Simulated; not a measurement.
Basis-set series for `OC(F)(F)F`. Charge 0, multiplicity 1. The geometry is a stationary point of PBE0-D4/def2-TZVP. It is one conformer, not always the lowest.

| functional | basis | functions | energy (Eh) | HOMO (eV) | LUMO (eV) |
| --- | --- | --- | --- | --- | --- |
| PBE0-D4 | def2-SVP | 75 | -412.76538 | -10.38 | 1.40 |
| PBE0-D4 | def2-TZVPP | 169 | -413.26461 | -10.57 | 0.70 |
| ωB97M-V | def2-SVP | 75 | -413.05831 | -12.87 | 3.03 |
| ωB97M-V | def2-TZVPP | 169 | -413.56757 | -13.09 | 2.12 |

Question: Give the rows for def2-QZVPP. (Estimate.)

Answer: the program gave:
```json
{"functional": "PBE0-D4", "basis": "def2-QZVPP", "functions": "315", "energy (Eh)": "-413.28558", "HOMO (eV)": "-10.62", "LUMO (eV)": "0.30"}
{"functional": "ωB97M-V", "basis": "def2-QZVPP", "functions": "315", "energy (Eh)": "-413.58741", "HOMO (eV)": "-13.14", "LUMO (eV)": "1.46"}
```

Positive LUMOs are unbound and depend on the basis.

Wall-clock times of runs on this molecule (6 atoms): PBE0-D4/def2-SVP single point, 0.7 s; B97M-V/def2-TZVPP single point, 3.9 s; wB97M-V/def2-TZVPP single point, 5.5 s; PBE0-D4/def2-TZVP vibrational analysis, 60 s. They ran on 2 threads (processor not recorded). The program was a development build.
